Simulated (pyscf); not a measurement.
**Routes from `[CH3][GaH2]` + `[ClH]`**

Candidate steps break at most two bonds and form at most two. Each was searched with GFN2-xTB (tblite) first. Single points on ωB97X-D3(BJ)/def2-SVP structures (PySCF, gas phase). Correlated levels are frozen-core, on RHF or UHF. ΔMP2 is the change of the MP2 total energy from the triple- to the quadruple-zeta basis. Energies: CCSD(T)/def2-TZVPP + ΔMP2(QZVPP), kJ/mol, from the separated reactants, singlet surface; ΔG‡ with ideal gas, 1 atm, RRHO with modes under 100 cm⁻¹ raised to 100, one conformer, R ln 2 for chiral ones without a mode under 150 cm⁻¹.

```tsv
products	type	ΔE‡	ΔE	ΔG‡ 298 K	ΔG‡ 900 K	ν‡ (cm⁻¹)
CH₄ + Cl–GaH₂	four-centre exchange	29.7	-144.3	70.7	159.1	1022i
H₃C–GaH₂ + HCl	four-centre exchange	311.6	0.0	342.6	422.0	1034i
```

Row 1: On the reactant side the descent ends in a complex, 28.3 kJ/mol under the separated species and 47.6 kJ/mol under the saddle at ωB97X-D3(BJ)/def2-TZVP. Row 2: The hydrogen of HCl changes places with one on Ga, so the products are the same species as the reactants. On the reactant side the descent ends in a complex (not fully relaxed), 28.4 kJ/mol under the separated species and 358.2 kJ/mol under the saddle at ωB97X-D3(BJ)/def2-TZVP. On the product side the descent ends in a complex (not fully relaxed), 28.6 kJ/mol under the separated species and 358.4 kJ/mol under the saddle at ωB97X-D3(BJ)/def2-TZVP. 

The list is not complete: H₂ elimination to H₃C–GaHCl + H₂ also has a saddle but is not listed, nor are plain bond fissions and candidates not yet searched. One of these may be faster. Each barrier is that of the saddle found; lower ones may exist. The CCSD(T) − MP2 part came from the unnamed code, without density fitting, on the same reference. The frozen core leaves the outer d or s,p core shells of the metals and heavy elements correlated in the MP2 and CC values, and def2-TZVPP describes them poorly, which can shift differences by a few kcal/mol. Elements up to Kr have no core potential and no relativistic terms here.
